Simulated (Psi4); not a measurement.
# C5H10 (1-pentene): wB97M-V/6-31G(d) (spherical functions)

What is the vertical singlet–triplet gap of C5H10 (1-pentene) at wB97M-V/6-31G* (spherical functions)? 

The calculation is run with Psi4 1.11.

1 further run of the same task is left out (set aside as unsound or not needed).

## (1) The structure to begin with

The species is C5H10 (15 atoms), meant as a singlet with charge 0. As SMILES, `C=CCCC`. The shape is that of a PBE0-D4/def2-TZVP optimisation. This is one conformer, not always the lowest.

Bond lengths: C1–C2 1.326 Å, C2–C3 1.492 Å, C3–C4 1.529 Å, C4–C5 1.519 Å, C1–H6 1.084 Å, C1–H7 1.086 Å, C2–H8 1.090 Å, C3–H9 1.097 Å, C3–H10 1.095 Å, C4–H11 1.095 Å, C4–H12 1.096 Å, C5–H13 1.094 Å, C5–H14 1.092 Å, C5–H15 1.092 Å. Some angles: C1–C2–C3 125.5°, C2–C3–C4 113.0°, C3–C4–C5 113.2°, C1–C2–H8 118.8°, C3–C2–H8 115.7°, C2–C1–H6 121.7°, C2–C1–H7 121.3°, C2–C3–H9 108.9°, C2–C3–H10 109.6°, C4–C3–H9 108.6°.

## (2) A single-point energy at wB97M-V/6-31G(d) (spherical functions)

File c5h10.xyz:

```xyz
15
C5H10
C     -0.465800     1.494900     1.641300
C     -0.106700     0.249500     1.363600
C      0.933300    -0.151100     0.371600
C      0.382800    -1.036500    -0.747200
C     -0.616700    -0.321100    -1.638900
H     -1.232300     1.716600     2.374900
H      0.000400     2.340800     1.144800
H     -0.605200    -0.569000     1.882700
H      1.728400    -0.698400     0.892300
H      1.394800     0.744600    -0.058300
H      1.219900    -1.402800    -1.349900
H     -0.084500    -1.923400    -0.303900
H     -0.157700     0.545800    -2.123100
H     -1.472200     0.041100    -1.064100
H     -0.992400    -0.981000    -2.424100
```

File run.py:

```python
import numpy as np
from ase.calculators.psi4 import Psi4
from ase.io import read

mol = read('c5h10.xyz')
calc = Psi4(atoms=mol, method='wb97m-v', basis='6-31G*', memory='1600MB', num_threads=1, charge=0, multiplicity=1, label='calc')
calc.psi4.set_options({'puream': True, 'e_convergence': 1e-09, 'd_convergence': 1e-08, 'scf_type': 'pk', 'dft_radial_points': 99, 'dft_spherical_points': 590})
mol.calc = calc

print(f'energy: {mol.get_potential_energy():.6f} eV')
```

Command:

```sh
python run.py
```

calc.dat:

```text
[...]
  Running in c1 symmetry.
[...]
  Nuclear repulsion =  174.111530566750531
[...]
  Multiplicity = 1
[...]
  Nalpha       = 20
  Nbeta        = 20
[...]
    Number of basis functions: 90
[...]
   @RKS iter   1:  -196.20330856507425   -6.85266e-01   6.54836e-03 ADIIS/DIIS
[...]
   @RKS iter  12:  -196.40317833616191   -2.38742e-12   2.73353e-09 DIIS
[...]
    Orbital Energies [Eh]
    ---------------------
    Doubly Occupied:
       1A    -10.347588     2A    -10.342743     3A    -10.341774
       4A    -10.335264     5A    -10.327939     6A     -0.926850
       7A     -0.866241     8A     -0.791835     9A     -0.702459
      10A     -0.657390    11A     -0.564097    12A     -0.556510
      13A     -0.540995    14A     -0.500032    15A     -0.481053
      16A     -0.444355    17A     -0.439880    18A     -0.423237
      19A     -0.413986    20A     -0.343161
[...]
  @RKS Final Energy:  -196.40317833616191
   => Energetics <=
    Nuclear Repulsion Energy =            174.1115305667505311
    One-Electron Energy =                -607.1888573623359662
    Two-Electron Energy =                 257.7369669422078005
    DFT Exchange-Correlation Energy =     -21.2172077982839333
    Empirical Dispersion Energy =           0.0000000000000000
    VV10 Nonlocal Energy =                  0.1543893154996917
    Total Energy =                       -196.4031783361619148
[...]
 Multipole Moments:
 ------------------------------------------------------------------------------------
     Multipole            Electronic (a.u.)      Nuclear  (a.u.)        Total (a.u.)
 ------------------------------------------------------------------------------------
 L = 1.  Multiply by 2.5417464519 to convert [e a0] to [Debye]
 Dipole X            :          0.4161125           -0.3648838            0.0512287
 Dipole Y            :          0.4230175           -0.5274200           -0.1044025
 Dipole Z            :          2.3738333           -2.4155692           -0.0417360
 Magnitude           :                                                    0.1235563
[...]
```

The script printed:

```text
energy: -5344.402702 eV
```

Wall time 6.9 min (1 thread of Intel Xeon Platinum 8488C (Sapphire Rapids), shared host); peak memory 1.1 GiB.

## (3) The triplet at the same level

File c5h10.in:

```
memory 1.6 GB

molecule system {
  0 3
  C     -0.465800     1.494900     1.641300
  C     -0.106700     0.249500     1.363600
  C      0.933300    -0.151100     0.371600
  C      0.382800    -1.036500    -0.747200
  C     -0.616700    -0.321100    -1.638900
  H     -1.232300     1.716600     2.374900
  H      0.000400     2.340800     1.144800
  H     -0.605200    -0.569000     1.882700
  H      1.728400    -0.698400     0.892300
  H      1.394800     0.744600    -0.058300
  H      1.219900    -1.402800    -1.349900
  H     -0.084500    -1.923400    -0.303900
  H     -0.157700     0.545800    -2.123100
  H     -1.472200     0.041100    -1.064100
  H     -0.992400    -0.981000    -2.424100
  symmetry c1
}

set reference uks
set puream true
set e_convergence 1e-09
set d_convergence 1e-08
set scf_type pk
set dft_radial_points 99
set dft_spherical_points 590
set maxiter 200

result = energy("wb97m-v/6-31G*")
print_variables()
```

Command:

```sh
psi4 c5h10.in c5h10.out -n 1
```

c5h10.out:

```text
[...]
  Running in c1 symmetry.
[...]
  Nuclear repulsion =  174.111530566750531
[...]
  Multiplicity = 3
[...]
  Nalpha       = 21
  Nbeta        = 19
[...]
    Number of basis functions: 90
[...]
   @UKS iter   1:  -196.01225137853220   -4.94208e-01   6.53908e-03 ADIIS/DIIS
[...]
   @UKS iter  16:  -196.22978090610403   -3.78009e-12   4.51916e-09 DIIS
[...]
   @S^2 Observed:                2.005697598E+00
[...]
    Orbital Energies [Eh]
    ---------------------
    Alpha Occupied:
       1A    -10.342360     2A    -10.340924     3A    -10.340353
       4A    -10.337485     5A    -10.329294     6A     -0.938505
       7A     -0.881851     8A     -0.798223     9A     -0.706521
      10A     -0.665225    11A     -0.574637    12A     -0.561229
      13A     -0.546856    14A     -0.506496    15A     -0.485094
      16A     -0.451240    17A     -0.446614    18A     -0.424776
      19A     -0.415120    20A     -0.400158    21A     -0.170487
    Alpha Virtual:
      22A      0.186738    23A      0.202699    24A      0.214757
      25A      0.234719    26A      0.247509    27A      0.258421
[...]
  @UKS Final Energy:  -196.22978090610403
   => Energetics <=
    Nuclear Repulsion Energy =            174.1115305667505311
    One-Electron Energy =                -606.9605450633193868
    Two-Electron Energy =                 257.7164807563365230
    DFT Exchange-Correlation Energy =     -21.2517449656671431
    Empirical Dispersion Energy =           0.0000000000000000
    VV10 Nonlocal Energy =                  0.1544977997954659
    Total Energy =                       -196.2297809061040255
[...]
 Multipole Moments:
 ------------------------------------------------------------------------------------
     Multipole            Electronic (a.u.)      Nuclear  (a.u.)        Total (a.u.)
 ------------------------------------------------------------------------------------
 L = 1.  Multiply by 2.5417464519 to convert [e a0] to [Debye]
 Dipole X            :          0.3941492           -0.3648838            0.0292654
 Dipole Y            :          0.4595367           -0.5274200           -0.0678834
 Dipole Z            :          2.3869796           -2.4155692           -0.0285896
 Magnitude           :                                                    0.0792590
[...]
```

Run time: 10 min. Hardware: 1 thread of Intel Xeon Platinum 8488C (Sapphire Rapids), shared host; peak memory 1.1 GiB.

## (4) What came out

Level: wB97M-V/6-31G* (spherical functions).

```
                                        quantity          value
                           singlet: total energy  -196.40318 Eh
                          singlet: dipole moment         0.31 D
                            singlet: HOMO energy       -9.34 eV
                            singlet: LUMO energy        3.20 eV
                          singlet: HOMO–LUMO gap       12.53 eV
                           triplet: total energy  -196.22978 Eh
                          triplet: dipole moment         0.20 D
     triplet: HOMO energy (highest over α and β)       -4.64 eV
      triplet: LUMO energy (lowest over α and β)       -1.31 eV
                                   triplet: ⟨S²⟩          2.006
vertical energy of the triplet above the singlet       4.718 eV
```

What this shows: At this shape the triplet lies 4.72 eV (455 kJ/mol) above the singlet.
